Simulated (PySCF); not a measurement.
# [NO2]+ (SMILES O=[N+]=O) at SVWN5/def2-TZVPPD

Aim: the vertical singlet–triplet gap of [NO2]+ at SVWN5/def2-TZVPPD, from 2 runs. The job is set up through a Python script.

Program for the calculation: PySCF 2.14.0.

1 further run of the same task is left out (set aside as unsound or not needed). Runs told in other sessions of the task aren't counted.

**1. The molecule**

[NO2]+ has 3 atoms, charge +1, and is taken as a singlet. As SMILES, `O=[N+]=O`. Geometry: relaxed at GFN2-xTB.

Bond lengths: O1–N2 1.091 Å, N2–O3 1.091 Å. Angles: O1–N2–O3 180.0°.

**2. The energy at SVWN5/def2-TZVPPD**

run.py

```python
from pyscf import gto, dft

mol = gto.M(
    atom='''
O   -0.563200   0.911190  -0.206000
N   -0.000010  -0.000010   0.000000
O    0.563210  -0.911180   0.206000
''',
    basis='def2-tzvppd',
    max_memory=1860,
    spin=0,
    charge=1,
    verbose=3,
)

ks = dft.RKS(mol, xc='svwn')
ks.conv_tol = 1e-10
ks.grids.level = 5
ks.kernel()
if not ks.converged:
    ks = ks.newton().run(ks.mo_coeff, ks.mo_occ)

energy = ks.e_tot
print(f'total energy: {energy:.8f} hartree')
```

Started as:

```console
$ OMP_NUM_THREADS=1 python run.py
```

Output:

```text
converged SCF energy = -203.35017210398
total energy: -203.35017210 hartree
```

Run time: 7.8 s. Hardware: 1 thread of Arm Neoverse V2, shared host; peak memory 0.42 GiB.

**3. The triplet**

run.py

```python
from pyscf import gto, dft

molecule = gto.M(
    atom=[
    ('O', (-0.563200, 0.911190, -0.206000)),
    ('N', (-0.000010, -0.000010, -0.000000)),
    ('O', (0.563210, -0.911180, 0.206000)),
],
    verbose=3,
    spin=2,
    basis='def2-tzvppd',
    max_memory=1860,
    charge=1,
)

mf = dft.UKS(molecule, xc='svwn')
mf.conv_tol = 1e-10
mf.grids.level = 5
mf.kernel()
if not mf.converged:
    mf = mf.newton().run(mf.mo_coeff, mf.mo_occ)

e_final = mf.e_tot
print(f'total energy: {e_final:.8f} hartree')
```

Started as:

```console
$ OMP_NUM_THREADS=1 python run.py
```

Output:

```text
WARN: HOMO -0.0650839233891104 >= LUMO -0.408477179444003

WARN: HOMO -0.541124196850717 >= LUMO -0.726260938145367

WARN: HOMO -0.481840065722043 >= LUMO -0.725192898585355

WARN: HOMO -0.453049036409377 >= LUMO -0.691210153944798

WARN: HOMO -0.456140193868526 >= LUMO -0.694203758187738

WARN: HOMO -0.455846229559358 >= LUMO -0.6936958546278

WARN: HOMO -0.455842569350193 >= LUMO -0.693645165140761

WARN: HOMO -0.455878313847329 >= LUMO -0.693666069455589

WARN: HOMO -0.45591094829314 >= LUMO -0.693686725000427

WARN: HOMO -0.455902198287579 >= LUMO -0.693680587945922

WARN: HOMO -0.455902079099358 >= LUMO -0.693680219298226

WARN: HOMO -0.455902168073826 >= LUMO -0.69368058357591

converged SCF energy = -203.086219775075  <S^2> = 2.0019713  2S+1 = 3.0013139
total energy: -203.08621978 hartree
```

Run time: 15 s. Hardware: 1 thread of Arm Neoverse V2, shared host; peak memory 0.42 GiB.

**4. What came out**

At SVWN5/def2-TZVPPD:

```
                                        quantity          value
                           singlet: total energy  -203.35017 Eh
                            singlet: HOMO energy      -19.81 eV
                            singlet: LUMO energy      -11.87 eV
                          singlet: HOMO–LUMO gap        7.94 eV
                           triplet: total energy  -203.08622 Eh
     triplet: HOMO energy (highest over α and β)      -12.41 eV
                                   triplet: ⟨S²⟩          2.002
vertical energy of the triplet above the singlet       7.183 eV
```

**Reading.** At this shape the triplet lies 7.18 eV (166 kcal/mol) above the singlet. Mulliken charges (singlet) run from -0.13 on O1 to +1.25 on N2; in a basis this large or diffuse they mean little.
